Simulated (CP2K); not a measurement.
# C2H7B (BMe2H): a first try and a second

Aim: energy and gradient of C2H7B (BMe2H) at GFN2-xTB.

Program for the calculation: CP2K 2026.2.

3 further runs of the same task are left out: 3 set aside as unsound or not needed.

## (1) The molecule

C2H7B has 10 atoms, charge 0, and is taken as a singlet. As SMILES, `[H]B(C)C`. Geometry: relaxed at GFN2-xTB.

Bond lengths: B1–C2 1.571 Å, B1–C6 1.571 Å, C2–H3 1.091 Å, C2–H4 1.087 Å, C2–H5 1.088 Å, C6–H7 1.091 Å, C6–H8 1.087 Å, C6–H9 1.088 Å, B1–H10 1.174 Å. Some angles: C2–B1–C6 121.4°, B1–C2–H3 108.1°, B1–C2–H4 114.3°, B1–C2–H5 113.0°, C2–B1–H10 119.4°, C6–B1–H10 119.2°, B1–C6–H7 108.4°, B1–C6–H8 114.4°, B1–C6–H9 112.7°, H3–C2–H4 106.8°.

## (2) First attempt

File mol.inp:

```
&GLOBAL
 PROJECT mol
 RUN_TYPE ENERGY_FORCE
 PRINT_LEVEL MEDIUM
&END

&FORCE_EVAL
 METHOD Quickstep
 &DFT
  # Quickstep
  &QUICKSTEP
   METHOD XTB
   EPS_DEFAULT 1.0E-10
   &XTB
    GFN_TYPE TBLITE
    &TBLITE
     METHOD GFN2
    &END
    CHECK_ATOMIC_CHARGES F
   &END
  &END
  &POISSON
   PERIODIC NONE
   POISSON_SOLVER ANALYTIC
  &END
  # SCF settings
  &SCF
   SCF_GUESS ATOMIC
   EPS_SCF 1.0E-07
   MAX_SCF 150
   ADDED_MOS 4
   &DIAGONALIZATION
    ALGORITHM STANDARD
   &END
   &MIXING
    METHOD DIRECT_P_MIXING
    ALPHA 0.4
   &END
   &SMEAR ON
    METHOD FERMI_DIRAC
    ELECTRONIC_TEMPERATURE [K] 300
   &END
  &END
  &PRINT
   &MOMENTS
    PERIODIC F
    REFERENCE COM
    MAX_MOMENT 1
   &END
   &MO ON
    ENERGIES T
    OCCUPATION_NUMBERS T
    NDIGITS 6
    &EACH
     QS_SCF 0
    &END
    ADD_LAST NUMERIC
   &END
   &HIRSHFELD OFF
   &END
  &END
 &END
 &SUBSYS
  &CELL
   ABC 15.7 15.2 14.1
   PERIODIC NONE
  &END
  &COORD
   B     -0.306380    -0.523210    -0.020370
   C      1.263900    -0.555560     0.020640
   H      1.571700    -0.786450     1.041970
   H      1.738070     0.386400    -0.244630
   H      1.690150    -1.340550    -0.600770
   C     -1.098750     0.833630    -0.013960
   H     -1.474930     1.016690    -1.021850
   H     -0.503240     1.699810     0.264060
   H     -1.978110     0.803680     0.626800
   H     -0.902410    -1.534430    -0.051890
  &END
  &TOPOLOGY
   &CENTER_COORDINATES
   &END
  &END
 &END
 &PRINT
  &FORCES ON
  &END
 &END
&END
```

The run is started by

```bash
$ OMP_NUM_THREADS=1 cp2k.psmp -i mol.inp > mol.out 2>&1
```

Log:

```text
Possible matches for unknown subsection

 QUICKSTEP

   keyword UKS in section %__ROOT__%FORCE_EVAL%DFT score:  104
   keyword MULTIP in section %__ROOT__%FORCE_EVAL%DFT score:  104
   keyword ROKS in section %__ROOT__%FORCE_EVAL%DFT score:  103
   enum MULLIKEN in section %__ROOT__%FORCE_EVAL%DFT for keyword PLUS_U_METHOD score:  103
   keyword SUBCELLS in section %__ROOT__%FORCE_EVAL%DFT score:  103

 *******************************************************************************
 *   ___                                                                       *
 *  /   \                                                                      *
 * [ABORT]                                                                     *
 *  \___/               unknown subsection QUICKSTEP of section DFT            *
 *    |                                                                        *
 *  O/|                                                                        *
 * /| |                                                                        *
 * / \                                               input/input_parsing.F:192 *
 *******************************************************************************

 ===== Routine Calling Stack =====

            4 section_vals_parse
            3 section_vals_parse
            2 section_vals_parse
            1 read_input

Program received signal SIGABRT: Process abort signal.

Backtrace for this error:
#0  0x5e825e2ef957 in ???
#1  0x5e827eba4cac in __pthread_kill_implementation
#2  0x5e827eb4bfb7 in raise
#3  0x5e827eb35d37 in abort
#4  0x5e825e9c2d83 in ???
#5  0x5e825e9c4297 in ???
#6  0x5e825eb33e77 in ???
#7  0x5e825eb338f7 in ???
#8  0x5e825eb338f7 in ???
#9  0x5e825e409807 in ???
#10  0x5e825ec74e8b in ???
#11  0x5e825ec79d0b in ???
#12  0x5e825e390db3 in ???
#13  0x5e825e38ef13 in ???
#14  0x5e827eb36573 in __libc_start_call_main
#15  0x5e827eb36657 in __libc_start_main_impl
#16  0x5e825e38f06f in ???
#17  0xffffffffffffffff in ???
```

Run time: 0.32 s. Hardware: 1 thread of Arm Neoverse V1, shared host.

## (3) What went wrong

The program refused the input.

The telling line is `\___/               unknown subsection QUICKSTEP of section DFT`. Cause: unknown section.

## (4) The mended input

File molecule.inp:

```
&GLOBAL
 PROJECT_NAME molecule
 RUN_TYPE ENERGY_FORCE
 PRINT_LEVEL MEDIUM
&END GLOBAL

&FORCE_EVAL
 METHOD QUICKSTEP
 &DFT
  CHARGE 0
  MULTIPLICITY 1
  &QS
   METHOD XTB
   EPS_DEFAULT 1.0E-10
   &XTB
    GFN_TYPE TBLITE
    &TBLITE
     METHOD GFN2
    &END TBLITE
    CHECK_ATOMIC_CHARGES F
   &END XTB
  &END QS
  &POISSON
   PERIODIC NONE
   POISSON_SOLVER ANALYTIC
  &END POISSON
  &SCF
   SCF_GUESS ATOMIC
   EPS_SCF 1.0E-07
   MAX_SCF 150
   ADDED_MOS 4
   &DIAGONALIZATION
    ALGORITHM STANDARD
   &END DIAGONALIZATION
   &MIXING
    METHOD DIRECT_P_MIXING
    ALPHA 0.4
   &END MIXING
   &SMEAR ON
    METHOD FERMI_DIRAC
    ELECTRONIC_TEMPERATURE [K] 300
   &END SMEAR
  &END SCF
  &PRINT
   &MOMENTS
    PERIODIC F
    REFERENCE COM
    MAX_MOMENT 1
   &END MOMENTS
   &MO ON
    ENERGIES T
    OCCUPATION_NUMBERS T
    NDIGITS 6
    &EACH
     QS_SCF 0
    &END EACH
    ADD_LAST NUMERIC
   &END MO
   &HIRSHFELD OFF
   &END HIRSHFELD
  &END PRINT
 &END DFT
 &SUBSYS
  &CELL
   ABC [angstrom] 15.7 15.2 14.1
   PERIODIC NONE
  &END CELL
  &COORD
   B     -0.306380    -0.523210    -0.020370
   C      1.263900    -0.555560     0.020640
   H      1.571700    -0.786450     1.041970
   H      1.738070     0.386400    -0.244630
   H      1.690150    -1.340550    -0.600770
   C     -1.098750     0.833630    -0.013960
   H     -1.474930     1.016690    -1.021850
   H     -0.503240     1.699810     0.264060
   H     -1.978110     0.803680     0.626800
   H     -0.902410    -1.534430    -0.051890
  &END COORD
  &TOPOLOGY
   &CENTER_COORDINATES
   &END CENTER_COORDINATES
  &END TOPOLOGY
 &END SUBSYS
 &PRINT
  &FORCES ON
  &END FORCES
 &END PRINT
&END FORCE_EVAL
```

The run is started by

```bash
$ OMP_NUM_THREADS=1 cp2k.psmp -i molecule.inp > molecule.out 2>&1
```

Log:

```text
CP2K| version string:                                       CP2K version 2026.2
[...]
 GLOBAL| Method name                                                        CP2K
[...]
 GLOBAL| Run type                                                   ENERGY_FORCE
[...]
                             - Atoms:                                         10
[...]
                             - Spherical basis functions:                     19
[...]
 Number of electrons:                                                         18
[...]
  *** SCF run converged in    13 steps ***
[...]
  Fermi energy:                                                -0.26253104586347
[...]
 TB_DIPOLE| Moment [Debye]          0.07890468       0.14096938       0.01296831
 TB_DIPOLE| Derivative [a.u.]       0.00000000       0.00000000       0.00000000
[...]
 ENERGY| Total FORCE_EVAL ( QS ) energy [hartree]             -9.065022244843011
 FORCES| Atomic forces [hartree/bohr]
 FORCES|   Atom     x               y               z               |f|
 FORCES|      1 -2.36817362E-05 -1.49489162E-05  6.38427671E-05   6.97150890E-05
 FORCES|      2 -6.11599037E-06  4.19298121E-05  1.34492282E-05   4.44566780E-05
 FORCES|      3 -2.25865006E-05 -2.33065099E-05  8.36748892E-05   8.97487075E-05
 FORCES|      4 -4.23735362E-06  7.19746600E-05 -8.22244814E-06   7.25666280E-05
 FORCES|      5 -1.37045324E-05 -6.73789819E-05 -1.00138826E-04   1.21472326E-04
 FORCES|      6  3.49521601E-05  4.56460474E-06 -3.38680811E-05   4.88828807E-05
 FORCES|      7 -1.67345574E-05 -1.26842222E-05 -4.28888105E-05   4.77533765E-05
 FORCES|      8  6.67449518E-05  8.38073800E-05  1.02727241E-05   1.07629431E-04
 FORCES|      9 -2.50024139E-05 -5.61682636E-05  2.23726937E-05   6.54257744E-05
 FORCES|     10  1.03659727E-05 -2.77895631E-05 -8.49413650E-06   3.08522861E-05
 FORCES| Sum    -6.15657427E-17 -8.62889404E-17  1.37407379E-16
 FORCES| Total atomic force                                       1.73542242E-16
[...]
```

It took 0.28 s on 1 thread of Arm Neoverse V1, shared host.

## (5) Summary of results

Level: GFN2-xTB.

| quantity | value |
| --- | --- |
| total energy | -9.06502 Eh |
| dipole moment (from atomic charges alone) | 0.16 D |
| HOMO energy | -11.05 eV |
| LUMO energy | -6.25 eV |
| HOMO–LUMO gap | 4.80 eV |
| largest force on an atom | 0.006 eV/Å |

**Reading.** The dipole comes from point charges on the atoms alone, without atomic dipoles, so it is partial.
